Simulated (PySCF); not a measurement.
**One shape, several levels: CH5Al (AlH2Me)**

Aim: a comparison of 6 runs (PBE0/STO-3G, r2SCAN/STO-3G, CCSDT(Q)/STO-3G, CCSDTQ/STO-3G, CISD/STO-3G, CCSD(T)/STO-3G) of CH5Al (AlH2Me). 

The calculation is run with PySCF 2.14.0.

5 further runs of the same task are left out: 5 set aside as unsound or not needed.

## Step 1: The structure to begin with

CH5Al has 7 atoms, charge 0, and is taken as a singlet. As SMILES, `[H][Al]([H])[CH3]`. The C4–H6 distance was set to 1.317 Å, away from the relaxed value.

Bond lengths: Al1–C4 1.985 Å, Al1–H2 1.551 Å, Al1–H3 1.551 Å, C4–H5 1.097 Å, C4–H7 1.098 Å. Angles: Al1–C4–H5 113.2°, Al1–C4–H7 112.2°, H2–Al1–C4 123.8°, H3–Al1–C4 123.7°, H5–C4–H7 105.9°, H2–Al1–H3 112.5°. A long bond or contact: C4–H6 1.317 Å.

## Step 2: The energy at PBE0/STO-3G (run 1)

File calc.py:

```python
from pyscf import gto, dft

molecule = gto.M(
    atom=[
    ('Al', (0.734696, 0.905133, -0.085143)),
    ('H', (2.282066, 1.009883, -0.042833)),
    ('H', (0.045376, 2.294763, -0.115123)),
    ('C', (-0.254344, -0.815387, -0.085053)),
    ('H', (-0.376154, -1.244687, -1.087403)),
    ('H', (-1.469240, -0.690290, 0.408830)),
    ('H', (0.252346, -1.584487, 0.512897)),
],
    basis='sto-3g',
    verbose=3,
    max_memory=1860,
)

mf = dft.RKS(molecule, xc='pbe0')
mf.conv_tol = 1e-10
mf.grids.level = 5
mf.kernel()
if not mf.converged:
    mf = mf.newton().run(mf.mo_coeff, mf.mo_occ)

e_tot = mf.e_tot
print('E(%s) = %.9f' % ('PBE0', e_tot))
```

Started as:

```
$ OMP_NUM_THREADS=1 python calc.py
```

The program printed:

```text
converged SCF energy = -279.940976129536
E(PBE0) = -279.940976130
```

It took 4.5 s on 1 thread of Intel Xeon Platinum 8488C (Sapphire Rapids), shared host; peak memory 0.2 GiB.

## Step 3: The energy at r2SCAN/STO-3G (run 2)

File calc.py:

```python
from pyscf import gto, dft

mol = gto.Mole()
mol.atom = '''
Al       0.734696       0.905133      -0.085143
H        2.282066       1.009883      -0.042833
H        0.045376       2.294763      -0.115123
C       -0.254344      -0.815387      -0.085053
H       -0.376154      -1.244687      -1.087403
H       -1.469240      -0.690290       0.408830
H        0.252346      -1.584487       0.512897
'''
mol.basis = 'sto-3g'
mol.charge = 0
mol.max_memory = 1860
mol.verbose = 3
mol.build()

calc0 = dft.RKS(mol)
calc0.xc = 'r2scan'
calc0.conv_tol = 1e-10
calc0.grids.level = 5
calc0.kernel()
if not calc0.converged:
    calc0 = calc0.newton().run(calc0.mo_coeff, calc0.mo_occ)

etot = calc0.e_tot
print('E(%s) = %.9f' % ('R2SCAN', etot))
```

Started as:

```
$ OMP_NUM_THREADS=1 python calc.py
```

The program printed:

```text
converged SCF energy = -280.051223571582
E(R2SCAN) = -280.051223572
```

It took 5.4 s on 1 thread of Intel Xeon Platinum 8488C (Sapphire Rapids), shared host; peak memory 0.21 GiB.

## Step 4: A single-point energy at CCSDT(Q)/STO-3G (run 3)

File input.py:

```python
from pyscf import gto, scf, cc

system = gto.Mole()
system.atom = [
    ('Al', (0.734696, 0.905133, -0.085143)),
    ('H', (2.282066, 1.009883, -0.042833)),
    ('H', (0.045376, 2.294763, -0.115123)),
    ('C', (-0.254344, -0.815387, -0.085053)),
    ('H', (-0.376154, -1.244687, -1.087403)),
    ('H', (-1.469240, -0.690290, 0.408830)),
    ('H', (0.252346, -1.584487, 0.512897)),
]
system.verbose = 3
system.spin = 0
system.max_memory = 1860
system.basis = 'sto-3g'
system.build()

hf = scf.RHF(system)
hf.conv_tol = 1e-10
hf.kernel()
if not hf.converged:
    hf = hf.newton().run(hf.mo_coeff, hf.mo_occ)

mycc = cc.CCSDT(hf, frozen=6)
mycc.kernel()
e_bracket, e_q = mycc.ccsdt_q()
energy = mycc.e_tot + e_q
print('Final energy', energy)
```

Started as:

```
$ OMP_NUM_THREADS=1 python input.py
```

The program printed:

```text
converged SCF energy = -279.288267038399
_make_eris_incore_RCCSDT

WARN: A large `blksize` is being used, which may cause large memory consumption
      for storing contraction intermediates. If memory is sufficient, consider using
      `pyscf.cc.rccsdt_highm.RCCSDT` instead.

WARN: A large `blksize_oovv` is being used, which may cause large memory consumption
      for storing contraction intermediates. If memory is sufficient, consider using
      `pyscf.cc.rccsdt_highm.RCCSDT` instead.

WARN: A large `blksize_oooo` is being used, which may cause large memory consumption
      for storing contraction intermediates. If memory is sufficient, consider using
      `pyscf.cc.rccsdt_highm.RCCSDT` instead.

RCCSDT converged
E(RCCSDT) = -279.417017237134   E_corr = -0.1287501987351476
E_corr(same-spin) = -0.00517689495838365
E_corr(oppo-spin) = -0.123573303776764
_make_eris_incore_RCCSDT
Final energy -279.41713608809704
```

It took 2.1 s on 1 thread of Intel Xeon Platinum 8488C (Sapphire Rapids), shared host; peak memory 0.11 GiB.

Runs 4 to 5 aren't shown in full; the table further down has their settings and results.

## Step 5: The energy at CCSD(T)/STO-3G (run 6)

File run.py:

```python
from pyscf import gto, cc

mol = gto.M(
    atom='''
Al     1.388374     1.710453    -0.160897
H      4.312480     1.908402    -0.080943
H      0.085748     4.336474    -0.217551
C     -0.480641    -1.540858    -0.160727
H     -0.710828    -2.352118    -2.054894
H     -2.776461    -1.304459     0.772577
H      0.476865    -2.994246     0.969235
''',
    verbose=3,
    max_memory=1860,
    charge=0,
    unit='bohr',
    basis='sto-3g',
)

mf = mol.RHF()
mf.conv_tol = 1e-10
mf.kernel()
if not mf.converged:
    mf = mf.newton().run(mf.mo_coeff, mf.mo_occ)

mycc = cc.CCSD(mf, frozen=6)
mycc.kernel()
e_t = mycc.ccsd_t()
energy = mycc.e_tot + e_t
print('Final energy', energy)
```

Started as:

```
$ OMP_NUM_THREADS=1 python run.py
```

The program printed:

```text
converged SCF energy = -279.28826706134
E(CCSD) = -279.415850918102  E_corr = -0.127583856761622
CCSD(T) correction = -0.000871520548364397
Final energy -279.4167224386503
```

Run time: 0.93 s. Hardware: 1 thread of Intel Xeon Platinum 8488C (Sapphire Rapids), shared host; peak memory 0.12 GiB.

## Step 6: The series

```csv
run,level,integration grid,frozen core orbitals,energy (Eh),dipole moment (D) of the reference,HOMO energy (eV),LUMO energy (eV),wall time
1,PBE0/STO-3G,5,–,-279.940976,0.21,-5.66,4.30,4.5 s
2,r2SCAN/STO-3G,5,–,-280.051224,0.23,-4.65,3.55,5.4 s
3,CCSDT(Q)/STO-3G,–,6,-279.417136,0.18,-8.95,8.80,2.1 s
4,CCSDTQ/STO-3G,–,6,-279.417151,0.18,-8.95,8.80,47 s
5,CISD/STO-3G,–,6,-279.408092,0.18,-8.95,8.80,1 s
6,CCSD(T)/STO-3G,–,6,-279.416722,0.18,-8.95,8.80,0.93 s
```

## Step 7: What came out

```
                                          quantity          value
                               run 6: total energy  -279.41672 Eh
       run 6: dipole moment (Hartree–Fock density)         0.18 D
        run 6: HOMO energy (Hartree–Fock orbitals)       -8.95 eV
        run 6: LUMO energy (Hartree–Fock orbitals)        8.80 eV
      run 6: HOMO–LUMO gap (Hartree–Fock orbitals)       17.75 eV
run 6: correlation energy (6 core orbitals frozen)     -128.5 mEh
                             run 6: (T) correction      -0.87 mEh
                              run 6: T1 diagnostic          0.006
```

**Reading.** Totals of different functionals can't be ranked against each other. In runs 1, 2, 3, 4, 5, 6 the basis is minimal, so the values are rough. All runs together took 61 s, the longest 47 s.
